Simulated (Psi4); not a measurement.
**C2H2F2 (vinylidene fluoride): MP3/aug-cc-pVDZ**

Aim: the vertical ionisation energy of C2H2F2 (vinylidene fluoride) at MP3/aug-cc-pVDZ, from 2 runs. 

The calculation is run with Psi4 1.11.

1 further run of the same task is left out (set aside as unsound or not needed).

## 1. The molecule

C2H2F2: 6 atoms, total charge 0, spin state singlet. As SMILES, `C=C(F)F`. Geometry: relaxed at PBE0-D4/def2-TZVP.

Bond lengths: C1–C2 1.315 Å, C2–F3 1.313 Å, C2–F4 1.313 Å, C1–H5 1.079 Å, C1–H6 1.079 Å. Angles: C1–C2–F3 125.2°, C1–C2–F4 125.2°, F3–C2–F4 109.6°, C2–C1–H5 119.7°, C2–C1–H6 119.7°, H5–C1–H6 120.6°.

## 2. The energy at MP3/aug-cc-pVDZ

Contents of job.py:

```python
import psi4

psi4.set_memory('1600 MB')
psi4.set_num_threads(1)
psi4.core.set_output_file('c2h2f2.out', False)

mol = psi4.geometry("""
0 1
C
C 1 1.314656
F 2 1.313242 1 125.18537
F 2 1.313249 3 109.62663 1 179.9995
H 1 1.078669 2 119.68351 3 -179.99828
H 1 1.078712 5 120.63326 2 -179.99501
symmetry c1
no_reorient
no_com
""")

psi4.set_options(dict(puream=True, e_convergence=1e-09, d_convergence=1e-08, scf_type='pk', num_frozen_docc=4, mp_type='conv'))

E, wfn = psi4.energy('mp3/aug-cc-pVDZ', return_wfn=True)
print('E =', round(E, 9))
for k, v in sorted(psi4.core.scalar_variables().items()):
    print(f'{k:45s} {v:18.10f}')
```

Launch:

```console
$ python job.py
```

c2h2f2.out:

```text
[...]
  Running in c1 symmetry.
[...]
  Nuclear repulsion =  118.253193135146773
[...]
  Multiplicity = 1
[...]
  Nalpha       = 16
  Nbeta        = 16
[...]
    Number of basis functions: 110
[...]
   @RHF iter   1:  -275.66509549716335   -5.71239e-01   4.31779e-03 DIIS/ADIIS
[...]
   @RHF iter  11:  -275.77675091298704   -3.36513e-11   6.56498e-09 DIIS
[...]
    Orbital Energies [Eh]
    ---------------------
    Doubly Occupied:
       1A    -26.361146     2A    -26.361124     3A    -11.437201
       4A    -11.251530     5A     -1.716356     6A     -1.649150
       7A     -1.076653     8A     -0.893467     9A     -0.810188
      10A     -0.767694    11A     -0.755443    12A     -0.692232
      13A     -0.670098    14A     -0.639380    15A     -0.598208
      16A     -0.393472
[...]
  @RHF Final Energy:  -275.77675091298704
   => Energetics <=
    Nuclear Repulsion Energy =            118.2531931351467733
    One-Electron Energy =                -615.9132045996648230
    Two-Electron Energy =                 221.8832605515310092
    Total Energy =                       -275.7767509129870405
[...]
 Multipole Moments:
 ------------------------------------------------------------------------------------
     Multipole            Electronic (a.u.)      Nuclear  (a.u.)        Total (a.u.)
 ------------------------------------------------------------------------------------
 L = 1.  Multiply by 2.5417464519 to convert [e a0] to [Debye]
 Dipole X            :         -0.0000556            0.0000859            0.0000303
 Dipole Y            :          0.0000150           -0.0000102            0.0000048
 Dipole Z            :          4.3027610           -4.8925059           -0.5897449
 Magnitude           :                                                    0.5897449
[...]
	SCS-MP2 Total Energy (a.u.)        :  -276.42898340655006
	SOS-MP2 Total Energy (a.u.)        :  -276.41877008913968
[...]
	SOS-PI-MP2 Total Energy (a.u.)     :  -276.46815617961300
[...]
	MP2 Total Energy (a.u.)            :  -276.44941004137075
[...]
	SCS-MP3 Total Energy (a.u.)        :  -276.43219508903826
[...]
	MP3 Total Energy (a.u.)            :  -276.46225677132344
[...]
```

Wall time 50 s (1 thread of AMD EPYC 7R43 (Zen 3), shared host); peak memory 1.3 GiB.

## 3. The doublet cation, same level

Contents of run.py:

```python
import psi4

psi4.set_memory('1600 MB')
psi4.set_num_threads(1)
psi4.set_output_file('output.dat', False)

molecule = psi4.geometry("""
1 2
C
C 1 1.314656
F 2 1.313242 1 125.18537
F 2 1.313249 3 109.62663 1 179.9995
H 1 1.078669 2 119.68351 3 -179.99828
H 1 1.078712 5 120.63326 2 -179.99501
symmetry c1
""")

psi4.set_options({
    'basis': 'aug-cc-pVDZ',
    'reference': 'uhf',
    'puream': True,
    'e_convergence': 1e-09,
    'd_convergence': 1e-08,
    'scf_type': 'pk',
    'num_frozen_docc': 4,
    'maxiter': 100,
    'mp_type': 'conv',
})

result, w = psi4.energy('mp3', molecule=molecule, return_wfn=True)
print(f'mp3 energy: {result:.10f} Eh')
```

Launch:

```console
$ python run.py
```

output.dat:

```text
[...]
  Running in c1 symmetry.
[...]
  Nuclear repulsion =  118.253193135146773
[...]
  Multiplicity = 2
[...]
  Nalpha       = 16
  Nbeta        = 15
[...]
    Number of basis functions: 110
[...]
   @UHF iter   1:  -275.33053839287834   -2.36682e-01   3.92627e-03 ADIIS/DIIS
[...]
   @UHF iter  15:  -275.43116428105407   -2.67164e-12   5.57699e-09 DIIS
[...]
   @S^2 Observed:                7.556536651E-01
[...]
    Orbital Energies [Eh]
    ---------------------
    Alpha Occupied:
       1A    -26.652102     2A    -26.652079     3A    -11.798383
       4A    -11.609125     5A     -2.002481     6A     -1.931482
       7A     -1.445038     8A     -1.182217     9A     -1.096250
      10A     -1.061141    11A     -1.054009    12A     -0.969714
      13A     -0.946206    14A     -0.946034    15A     -0.907960
      16A     -0.766152
    Alpha Virtual:
      17A     -0.157757    18A     -0.116492    19A     -0.079708
      20A     -0.073699    21A     -0.063187    22A     -0.038668
      23A     -0.028322    24A     -0.017409    25A     -0.013211
[...]
  @UHF Final Energy:  -275.43116428105407
   => Energetics <=
    Nuclear Repulsion Energy =            118.2531931351467733
    One-Electron Energy =                -606.3535586131749824
    Two-Electron Energy =                 212.6692011969741429
    Total Energy =                       -275.4311642810540661
  UHF NO Occupations:
  HONO-2 :   14  A 1.9996250
  HONO-1 :   15  A 1.9985257
[...]
 Multipole Moments:
 ------------------------------------------------------------------------------------
     Multipole            Electronic (a.u.)      Nuclear  (a.u.)        Total (a.u.)
 ------------------------------------------------------------------------------------
 L = 1.  Multiply by 2.5417464519 to convert [e a0] to [Debye]
 Dipole X            :         -0.0000576            0.0000859            0.0000284
 Dipole Y            :          0.0000114           -0.0000102            0.0000012
 Dipole Z            :          2.8760347           -4.8925059           -2.0164712
 Magnitude           :                                                    2.0164712
[...]
	SCS-MP2 Total Energy (a.u.)        :  -276.04229520872883
	SOS-MP2 Total Energy (a.u.)        :  -276.03221582496803
[...]
	SOS-PI-MP2 Total Energy (a.u.)     :  -276.07845055911531
[...]
	MP2 Total Energy (a.u.)            :  -276.06245397625048
[...]
	SCS-MP3 Total Energy (a.u.)        :  -276.04523592073303
[...]
	MP3 Total Energy (a.u.)            :  -276.07421682426730
[...]
```

The script printed:

```text
mp3 energy: -276.0742168243 Eh
```

Wall time 93 s (1 thread of AMD EPYC 7R43 (Zen 3), shared host); peak memory 1.4 GiB.

## 4. What came out

At MP3/aug-cc-pVDZ, 4 core orbitals frozen:

| quantity | value |
| --- | --- |
| singlet C2H2F2: total energy | -276.46226 Eh |
| singlet C2H2F2: HOMO energy (Hartree–Fock orbitals) | -10.71 eV |
| singlet C2H2F2: LUMO energy (Hartree–Fock orbitals) | 1.02 eV |
| singlet C2H2F2: HOMO–LUMO gap (Hartree–Fock orbitals) | 11.73 eV |
| singlet C2H2F2: correlation energy (4 core orbitals frozen) | -685.5 mEh |
| doublet cation: total energy | -276.07422 Eh |
| doublet cation: HOMO energy (Hartree–Fock orbitals) (highest over α and β) | -20.85 eV |
| doublet cation: LUMO energy (Hartree–Fock orbitals) (lowest over α and β) | -8.23 eV |
| doublet cation: correlation energy (4 core orbitals frozen) | -643.1 mEh |
| doublet cation: ⟨S²⟩ of the reference determinant | 0.756 |
| vertical ionisation energy (to the doublet cation) | 10.559 eV |

What this shows: Removing an electron at fixed nuclei costs 10.56 eV (1019 kJ/mol).
